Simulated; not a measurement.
## Smallest direct gap on the k points sampled of litharge SnO at several levels of theory

No measured value is used here.

```csv
level (code),value (eV),cell (Å³/atom)
LDA,2.01,17.46
LDA+SOC,1.99,17.46
PBE,1.99,17.46
PBE+SOC,1.99,17.46
PBEsol,1.93,17.46
PBEsol+SOC,1.93,17.46
r²SCAN+SOC,2.32,17.46
HSE06,2.68,17.46
LC-ωPBE,6.94,17.46
PBE0,3.33,17.46
Hartree–Fock,9.69,26.87
G0W0@HSE06,3.23,17.46
```

At these levels the smallest gap is indirect and lower: LDA 0.13, LDA+SOC 0.13, PBE 0.06, PBE+SOC 0.05, PBEsol 0.03, PBEsol+SOC 0.03, r²SCAN+SOC 0.18, HSE06 0.42, LC-ωPBE 4.20, PBE0 1.05, Hartree–Fock 9.33, G0W0@HSE06 0.91 eV. Computed values are for a static lattice. Levels without +SOC have no spin–orbit coupling; where heavier elements are present it shifts gaps, mostly down, and can invert bands.  Hartree–Fock: the cell comes from a level without a dispersion term, which matters for the spacing of layers, chains or molecules. G0W0@HSE06: filled d or f shells below the valence bands can shift G0W0 gaps through exchange with them, which wasn't tested here. G0W0@HSE06: GW on a hybrid start was not checked against another program. Values are at the measured cell; Hartree–Fock at the level's own equilibrium cell. Cutoffs and k meshes differ between the levels. The program's density-functional and Hartree–Fock values are scalar-relativistic unless marked +SOC, with PAW data made under PBE.

The program is a code for electronic structure.
